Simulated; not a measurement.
Nudged elastic band run: ClH₄NSi

Input file:

```yaml
crystal:
  periodic: [false, false, false]
  atoms:
    - { symbol: Si, position_ang: [0.377148, 0.044249, 0.120682] }
    - { symbol: "N", position_ang: [0.81401, 0.110543, 1.77641] }
    - { symbol: H, position_ang: [0.090826, 0.162719, 2.485707] }
    - { symbol: H, position_ang: [1.603723, -0.432518, 2.106889] }
    - { symbol: H, position_ang: [1.61126, 0.189333, -0.692721] }
    - { symbol: H, position_ang: [-0.614704, 1.116194, -0.148034] }
    - { symbol: Cl, position_ang: [-0.524162, -1.737218, -0.486032] }
basis:
  gaussian: { orbitals: def2-SVP }
hamiltonian:
  xc: pbe0
  dispersion: d4
neb:
  order_check: false
  images: 9
  f_tol: 0.05
  max_iterations: 60
  final_atoms:
    - { symbol: Si, position_ang: [0.12114487, 0.41869906, -0.5263499] }
    - { symbol: "N", position_ang: [1.11615816, -0.05890884, 1.21139397] }
    - { symbol: H, position_ang: [0.4831628, -0.61739869, 1.79098476] }
    - { symbol: H, position_ang: [1.42242654, 0.75828468, 1.74450853] }
    - { symbol: H, position_ang: [1.93645678, -0.63418972, 1.01335141] }
    - { symbol: H, position_ang: [-0.9063142, 1.12460082, 0.37372247] }
    - { symbol: Cl, position_ang: [-0.81493395, -1.53778531, -0.44471024] }
  initial_path:
    images:
      - { positions_ang: [[0.377148, 0.044249, 0.120682], [0.81401, 0.110543, 1.77641], [0.090826, 0.162719, 2.485707], [1.603723, -0.432518, 2.106889], [1.61126, 0.189333, -0.692721], [-0.614704, 1.116194, -0.148034], [-0.524162, -1.737218, -0.486032]] }
      - { positions_ang: [[0.30286004, 0.03753636, 0.09605012], [0.87724171, 0.08578409, 1.75620978], [0.12271059, 0.07049656, 2.42719803], [1.68324468, -0.29541139, 2.12900149], [1.61647109, 0.15422114, -0.49349373], [-0.62859612, 1.13436504, -0.21305998], [-0.61583099, -1.7336898, -0.53900472]] }
      - { positions_ang: [[0.22857208, 0.03082372, 0.07141824], [0.94047342, 0.06102518, 1.73600957], [0.15459518, -0.02172588, 2.36868906], [1.76276637, -0.15830479, 2.15111397], [1.62168217, 0.11910928, -0.29426645], [-0.64248825, 1.15253609, -0.27808596], [-0.70749998, -1.7301616, -0.59197743]] }
      - { positions_ang: [[0.15428411, 0.02411109, 0.04678636], [1.00370514, 0.03626628, 1.71580935], [0.18647978, -0.11394832, 2.3101801], [1.84228805, -0.02119818, 2.17322646], [1.62689326, 0.08399741, -0.09503918], [-0.65638037, 1.17070713, -0.34311194], [-0.79916896, -1.72663341, -0.64495015]] }
      - { positions_ang: [[0.07999615, 0.01739845, 0.02215449], [1.06693685, 0.01150737, 1.69560913], [0.21836437, -0.20617076, 2.25167113], [1.92180973, 0.11590842, 2.19533894], [1.63210434, 0.04888555, 0.1041881], [-0.67027249, 1.18887818, -0.40813792], [-0.89083795, -1.72310521, -0.69792286]] }
      - { positions_ang: [[0.00570819, 0.01068581, -0.00247739], [1.13016856, -0.01325154, 1.67540892], [0.25024896, -0.2983932, 2.19316216], [2.00133141, 0.25301503, 2.21745143], [1.63731543, 0.01377369, 0.30341537], [-0.68416461, 1.20704922, -0.47316391], [-0.98250694, -1.71957701, -0.75089558]] }
      - { positions_ang: [[0.02879553, 0.09228846, -0.10725189], [1.12736648, -0.022383, 1.58260593], [0.29683173, -0.3621943, 2.11272668], [1.88555044, 0.35406896, 2.12286285], [1.6971437, -0.11581899, 0.44540258], [-0.72859453, 1.19055954, -0.30378663], [-0.94899234, -1.68321867, -0.68965851]] }
      - { positions_ang: [[0.05188286, 0.17389111, -0.2120264], [1.1245644, -0.03151446, 1.48980294], [0.3434145, -0.4259954, 2.0322912], [1.76976946, 0.45512289, 2.02827427], [1.75697197, -0.24541167, 0.58738979], [-0.77302445, 1.17406986, -0.13440936], [-0.91547774, -1.64686033, -0.62842144]] }
      - { positions_ang: [[0.0749702, 0.25549376, -0.3168009], [1.12176232, -0.04064592, 1.39699995], [0.38999727, -0.4897965, 1.95185572], [1.65398849, 0.55617682, 1.93368569], [1.81680024, -0.37500436, 0.72937699], [-0.81745437, 1.15758018, 0.03496792], [-0.88196315, -1.61050199, -0.56718437]] }
      - { positions_ang: [[0.09805754, 0.33709641, -0.4215754], [1.11896024, -0.04977738, 1.30419696], [0.43658004, -0.55359759, 1.87142024], [1.53820751, 0.65723075, 1.83909711], [1.87662851, -0.50459704, 0.8713642], [-0.86188429, 1.1410905, 0.20434519], [-0.84844855, -1.57414365, -0.5059473]] }
      - { positions_ang: [[0.12114487, 0.41869906, -0.5263499], [1.11615816, -0.05890884, 1.21139397], [0.4831628, -0.61739869, 1.79098476], [1.42242654, 0.75828468, 1.74450853], [1.93645678, -0.63418972, 1.01335141], [-0.9063142, 1.12460082, 0.37372247], [-0.81493395, -1.53778531, -0.44471024]] }
```

Run as:

```bash
$ dft run input.yaml --threads 1 --pin off --max-ram 2048MiB --backend cpu --events-out ev --progress --plain --runs-dir out
```

Output, in part (warnings, iteration lines, the closing report on the highest movable image, with atoms numbered from 0):

```
NEB end point (image 0): max|allowed force component| = 2.237e-2 eV/Å (the criterion of neb.relax_end_points is 1.000e-2)
NEB end point (image 10): max|allowed force component| = 2.495e-2 eV/Å (the criterion of neb.relax_end_points is 1.000e-2)
NEB iter   1: max|band force component| = 7.275e0 eV/Å  barrier→ = 5.5514 eV  barrier← = 4.2563 eV  Δτ_max = 0.1924 Å  (278 SCF iters)
NEB iter   2: max|band force component| = 3.397e0 eV/Å  barrier→ = 4.1031 eV  barrier← = 2.8080 eV  Δτ_max = 0.2000 Å  (250 SCF iters)
NEB iter   3: max|band force component| = 2.295e0 eV/Å  barrier→ = 3.4719 eV  barrier← = 2.1769 eV  Δτ_max = 0.1972 Å  (238 SCF iters)
NEB iter   4: max|band force component| = 1.572e0 eV/Å  barrier→ = 2.9425 eV  barrier← = 1.6474 eV  Δτ_max = 0.1735 Å  (235 SCF iters)
NEB iter   5: max|band force component| = 2.001e0 eV/Å  barrier→ = 2.8799 eV  barrier← = 1.5849 eV  CI = image 7  Δτ_max = 0.1454 Å  (233 SCF iters)
NEB iter   6: max|band force component| = 9.362e-1 eV/Å  barrier→ = 3.1577 eV  barrier← = 1.8626 eV  CI = image 7  Δτ_max = 0.0801 Å  (227 SCF iters)
NEB iter   7: max|band force component| = 3.290e-1 eV/Å  barrier→ = 3.1210 eV  barrier← = 1.8259 eV  CI = image 7  Δτ_max = 0.0432 Å  (215 SCF iters)
NEB iter   8: max|band force component| = 1.977e-1 eV/Å  barrier→ = 3.1188 eV  barrier← = 1.8238 eV  CI = image 7  Δτ_max = 0.1964 Å  (217 SCF iters)
NEB iter   9: max|band force component| = 3.472e-1 eV/Å  barrier→ = 3.1175 eV  barrier← = 1.8224 eV  CI = image 7  Δτ_max = 0.0994 Å  (226 SCF iters)
NEB iter  10: max|band force component| = 3.371e-1 eV/Å  barrier→ = 3.1162 eV  barrier← = 1.8211 eV  CI = image 7  Δτ_max = 0.0998 Å  (221 SCF iters)
NEB iter  11: max|band force component| = 3.390e-1 eV/Å  barrier→ = 3.1157 eV  barrier← = 1.8206 eV  CI = image 7  Δτ_max = 0.0500 Å  (222 SCF iters)
NEB iter  12: max|band force component| = 1.954e-1 eV/Å  barrier→ = 3.1154 eV  barrier← = 1.8203 eV  CI = image 7  Δτ_max = 0.0505 Å  (220 SCF iters)
NEB iter  13: max|band force component| = 1.491e-1 eV/Å  barrier→ = 3.1151 eV  barrier← = 1.8200 eV  CI = image 7  Δτ_max = 0.0998 Å  (216 SCF iters)
NEB iter  14: max|band force component| = 1.583e-1 eV/Å  barrier→ = 3.1148 eV  barrier← = 1.8198 eV  CI = image 7  Δτ_max = 0.0999 Å  (223 SCF iters)
NEB iter  15: max|band force component| = 1.458e-1 eV/Å  barrier→ = 3.1146 eV  barrier← = 1.8195 eV  CI = image 7  Δτ_max = 0.0994 Å  (216 SCF iters)
NEB iter  16: max|band force component| = 1.355e-1 eV/Å  barrier→ = 3.1143 eV  barrier← = 1.8192 eV  CI = image 7  Δτ_max = 0.0996 Å  (225 SCF iters)
NEB iter  17: max|band force component| = 1.666e-1 eV/Å  barrier→ = 3.1139 eV  barrier← = 1.8189 eV  CI = image 7  Δτ_max = 0.0500 Å  (223 SCF iters)
NEB iter  18: max|band force component| = 2.472e-1 eV/Å  barrier→ = 3.1134 eV  barrier← = 1.8183 eV  CI = image 7  Δτ_max = 0.0500 Å  (215 SCF iters)
NEB iter  19: max|band force component| = 2.886e-1 eV/Å  barrier→ = 3.1125 eV  barrier← = 1.8174 eV  CI = image 7  Δτ_max = 0.1001 Å  (218 SCF iters)
NEB iter  20: max|band force component| = 2.466e-1 eV/Å  barrier→ = 3.1109 eV  barrier← = 1.8158 eV  CI = image 7  Δτ_max = 0.1975 Å  (212 SCF iters)
NEB iter  21: max|band force component| = 1.214e-1 eV/Å  barrier→ = 3.1079 eV  barrier← = 1.8128 eV  CI = image 7  Δτ_max = 0.0631 Å  (222 SCF iters)
NEB iter  22: max|band force component| = 1.210e-1 eV/Å  barrier→ = 3.1020 eV  barrier← = 1.8069 eV  CI = image 7  Δτ_max = 0.0951 Å  (220 SCF iters)
NEB iter  23: max|band force component| = 2.672e-1 eV/Å  barrier→ = 3.0888 eV  barrier← = 1.7937 eV  CI = image 7  Δτ_max = 0.0477 Å  (224 SCF iters)
NEB iter  24: max|band force component| = 2.751e-1 eV/Å  barrier→ = 3.0785 eV  barrier← = 1.7834 eV  CI = image 7  Δτ_max = 0.0477 Å  (207 SCF iters)
NEB iter  25: max|band force component| = 2.255e-1 eV/Å  barrier→ = 3.0671 eV  barrier← = 1.7720 eV  CI = image 7  Δτ_max = 0.0479 Å  (210 SCF iters)
NEB iter  26: max|band force component| = 2.370e-1 eV/Å  barrier→ = 3.0549 eV  barrier← = 1.7598 eV  CI = image 7  Δτ_max = 0.0478 Å  (210 SCF iters)
NEB iter  27: max|band force component| = 2.773e-1 eV/Å  barrier→ = 3.0428 eV  barrier← = 1.7477 eV  CI = image 7  Δτ_max = 0.0952 Å  (206 SCF iters)
NEB iter  28: max|band force component| = 3.641e-1 eV/Å  barrier→ = 3.0216 eV  barrier← = 1.7265 eV  CI = image 7  Δτ_max = 0.0955 Å  (224 SCF iters)
NEB iter  29: max|band force component| = 4.200e-1 eV/Å  barrier→ = 3.0099 eV  barrier← = 1.7148 eV  CI = image 7  Δτ_max = 0.0948 Å  (225 SCF iters)
NEB iter  30: max|band force component| = 3.377e-1 eV/Å  barrier→ = 3.0073 eV  barrier← = 1.7122 eV  CI = image 7  Δτ_max = 0.0945 Å  (219 SCF iters)
NEB iter  31: max|band force component| = 1.869e-1 eV/Å  barrier→ = 3.0050 eV  barrier← = 1.7099 eV  CI = image 7  Δτ_max = 0.0953 Å  (217 SCF iters)
NEB iter  32: max|band force component| = 1.576e-1 eV/Å  barrier→ = 3.0046 eV  barrier← = 1.7095 eV  CI = image 7  Δτ_max = 0.0921 Å  (216 SCF iters)
NEB iter  33: max|band force component| = 1.077e-1 eV/Å  barrier→ = 3.0045 eV  barrier← = 1.7094 eV  CI = image 7  Δτ_max = 0.0111 Å  (215 SCF iters)
NEB iter  34: max|band force component| = 9.749e-2 eV/Å  barrier→ = 3.0045 eV  barrier← = 1.7094 eV  CI = image 7  Δτ_max = 0.0326 Å  (188 SCF iters)
NEB iter  35: max|band force component| = 5.071e-2 eV/Å  barrier→ = 3.0045 eV  barrier← = 1.7094 eV  CI = image 7  Δτ_max = 0.0134 Å  (186 SCF iters)
NEB iter  36: max|band force component| = 1.376e-2 eV/Å  barrier→ = 3.0045 eV  barrier← = 1.7094 eV  CI = image 7  Δτ_max = 0.0000 Å  (392 SCF iters)
Total energy: -21937.77830586 eV, -806.1984827803 hartree
Atom 0 at     0.284119    -0.129687    -0.247740 Å, force    -0.000660    -0.000040     0.000296 eV/Å
Atom 1 at     0.970341    -0.019155     1.491227 Å, force    -0.000055    -0.000134     0.000294 eV/Å
Atom 2 at     1.250043    -0.902736     1.913692 Å, force    -0.000078     0.000036    -0.000334 eV/Å
Atom 3 at     0.741210     0.672469     2.211975 Å, force     0.000265    -0.000050    -0.000324 eV/Å
Atom 4 at     1.789175    -0.070758     0.379799 Å, force    -0.000117     0.000158     0.000276 eV/Å
Atom 5 at    -0.260211     1.266170    -0.335137 Å, force     0.000258     0.000033    -0.000184 eV/Å
Atom 6 at    -1.416575    -1.363001    -0.250916 Å, force     0.000386    -0.000003    -0.000024 eV/Å
Dipole moment:     0.366281     0.191615     0.584546 e Å
```

It converged. The profile has 2 maxima (images 3, 7) with wells between them (image 5): this band takes more than one step, which may be the mechanism or a detour left from its start path. Neighbouring images differ by up to 1.9 eV, so the band resolves the path poorly. A vibrational analysis at the climbing image gives one clearly imaginary mode, 1510i cm⁻¹: a first-order saddle point. The orbitals stay closed-shell, which can raise the energy where a bond breaks towards radicals; this wasn't checked here.

Final band (atoms are numbered from 1 in the order of the input):

```tsv
image	path coordinate (Å)	energy (kcal/mol)	Si1–H5 (Å)	N2–H5 (Å)
0	0.00	0.0	1.49	2.60
1	0.71	1.6	1.49	2.58
2	1.41	3.2	1.49	2.63
3	2.12	3.3	1.49	2.73
4	2.83	1.8	1.49	2.68
5	3.53	0.4	1.48	2.54
6	4.24	24.6	1.48	2.03
7	4.95	69.3	1.63	1.38
8	5.90	32.4	2.45	1.02
9	6.85	30.5	2.65	1.02
10	7.81	29.9	2.60	1.02
```

Run time: 8.8 min on 1 thread of Arm Neoverse V2 (shared host), peak memory 0.13 GiB.
